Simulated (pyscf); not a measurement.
# Cycloaddition: `[F][CH]=[CH][F]` + `[F][C][F]` [singlet] → `[F][CH]1[CH]([F])[C]1([F])[F]`

Gas phase, singlet surface, charge 0. Bonds broken: none. Bonds formed: C2–C8, C3–C8. Single points on ωB97X-D3(BJ)/def2-SVP structures (PySCF, gas phase).

Transition state (Å):

```xyz
9

F     -0.5676    -1.4141     0.8990
C     -1.2297    -0.3140     0.5791
C     -1.4836    -0.0105    -0.7322
F     -1.5784    -0.9903    -1.6386
H     -1.3331     0.4191     1.3833
H     -2.1044     0.8693    -0.9321
F      1.1687    -0.0801    -0.6535
C      0.1971     0.6926    -1.1042
F      0.3538     1.8667    -0.5043
```

One imaginary mode, 478i cm⁻¹; descent along it reached the two sides named, in the forms told below.

| bond | change | reactant side (Å) | saddle | product side |
|---|---|---|---|---|
| C2–C8 | forms | 3.4 | 2.425 | 1.494 |
| C3–C8 | forms | 3.5 | 1.859 | 1.494 |

Electronic energies relative to the separated reactants (kcal/mol). The saddle joins cis-CHF=CHF to the ring with its two CHF fluorines cis, but the energies here and below are for the trans alkene and the trans ring:

| level | barrier | reaction energy | reverse barrier |
|---|---|---|---|
| ωB97X-D3(BJ)/def2-TZVP | 13.0 | -44.4 | 57.4 |
| PBE/def2-TZVP | 0.8 | -43.1 | 43.9 |
| r²SCAN/def2-TZVP | -0.1 | -45.6 | 45.5 |
| B3LYP-D3(BJ)/def2-TZVP | 7.6 | -39.1 | 46.8 |
| PBE0-D3(BJ)/def2-TZVP | 4.4 | -49.1 | 53.5 |
| M06-2X/def2-TZVP | 9.9 | -44.8 | 54.7 |
| ωB97M-D3(BJ)/def2-TZVP | 13.8 | -39.8 | 53.6 |
| HF/def2-TZVP | 31.1 | -32.1 | 63.1 |

With ωB97M-D3(BJ)/def2-TZVP energies and thermal terms (ideal gas, 1 atm, RRHO with modes under 100 cm⁻¹ raised to 100, one conformer, R ln 2 added for the chiral trans ring but not for the saddle, which is chiral too, so ΔG‡ is too high by RT ln 2), in kcal/mol:

```csv
T (K),ΔH‡,ΔG‡,ΔH,ΔG
298,14.5,26.3,-36.8,-24.1
600,14.9,38.1,-36.4,-11.2
900,15.5,49.5,-35.6,+1.2
1200,16.1,60.8,-34.6,+13.3
```

On the product side the descent ends in the cis ring, a stereoisomer 2.6 kcal/mol over the trans ring and 54.8 kcal/mol under the saddle at ωB97X-D3(BJ). F–CH=CH–F lies 11.0 kcal/mol over its isomer H₂C=C(F)–F, and others may lie lower still (electronic energy, ωB97M-D3(BJ)). cyclic C₃H₂F₄ (SMILES FC1C(F)C1(F)F) lies 17.0 kcal/mol over its isomer F–CH=C(F)–CH(F)–F, and others may lie lower still (electronic energy, ωB97M-D3(BJ)). One saddle was located; it need not be the lowest between these sides. The saddle was computed spin-restricted, and that solution is unstable towards spin polarisation: a lower, spin-polarised one exists, so the barriers are less safe than the reaction energies.
